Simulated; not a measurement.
# BH₂+ (triplet): trial inputs and their diagnosis at angle H2–B1–H3 = 108.3°

2 inputs are run for BH₂+ (triplet) as typed; the log has to tell whether the result can be used and what must change.

Program: an electronic-structure code, Gaussian basis. Level of theory: the settings change from run to run. These are calculated values, not measurements.

12 further runs of the same task are left out: 2 for a known fault of the program, 7 that didn't finish, 3 set aside as unsound or not needed.

### 1 The geometry

The geometry derives from a PBE0/def2-TZVP stationary point (not a proven minimum). One angle is set to the value named; bond lengths are kept.

3 atoms, charge 1, spin multiplicity 3.

Atoms are counted from 1 here; the program's logs count them from 0.

Bond lengths: B1–H2 1.291 Å, B1–H3 1.291 Å. Angles: H2–B1–H3 108.3°.

### 2 Attempt 1

Input file in.yaml:

```yaml
crystal:
  periodic: [false, false, false]
  atoms:
    - {symbol: B, position_ang: [0.000000, 0.000000, -0.118817]}
    - {symbol: H, position_ang: [0.000000, 1.046328, 0.637207]}
    - {symbol: H, position_ang: [0.000000, -1.046328, 0.637207]}
basis:
  gaussian: {orbitals: 6-31G}
total_charge: 1
magnetization: {spin_polarized: true, initial_magnetization: 3}
correlation: {method: ccsdt_q_b, electrons: outside_noble_gas, diis_vectors: 2}
output: {forces: true}
```

The run is started by

```
$ dft run in.yaml --threads 1 --pin off --events-out ev --progress --plain --max-ram 2393MiB
```

Output:

```text
Error: a molecule whose nuclei and cores have a total charge of 7 cannot have a net charge of 1 together with 3 unpaired electrons
```

Run time: 0.03 s. Hardware: 1 thread of Arm Neoverse V2, shared host.

**Diagnosis.** The run was refused. The number of unpaired electrons doesn't fit the electron count. Cure: make charge and initial_magnetization agree.

### 3 Attempt 2

Input file in.yaml:

```yaml
crystal:
  periodic: [false, false, false]
  atoms:
    - {symbol: B, position_ang: [0.000000, 0.000000, -0.118817]}
    - {symbol: H, position_ang: [0.000000, 1.046328, 0.637207]}
    - {symbol: H, position_ang: [0.000000, -1.046328, 0.637207]}
basis:
  gaussian: {orbitals: "6-31G*"}
total_charge: 1
magnetization: {spin_polarized: false, initial_magnetization: 3}
correlation: {method: ccsd_t, electrons: outside_noble_gas}
accuracy: high
output: {forces: true}
```

Launched as before.

Output:

```text
Error: a molecule whose nuclei and cores have a total charge of 7 cannot have a net charge of 1 together with 3 unpaired electrons
```

Wall time 0.03 s (1 thread of Arm Neoverse V2, shared host).

**Diagnosis.** The run was refused. The number of unpaired electrons doesn't fit the electron count. To mend it, make charge and initial_magnetization agree.

### 4 Summary

```tsv
attempt	level	ended	cause	time
1	CCSDT(Q)/B on UHF/6-31G	refused	the number of unpaired electrons doesn't fit the electron count	0.03 s
2	CCSD(T) on ROHF/6-31G*	refused	the number of unpaired electrons doesn't fit the electron count	0.03 s
```

2 refused.
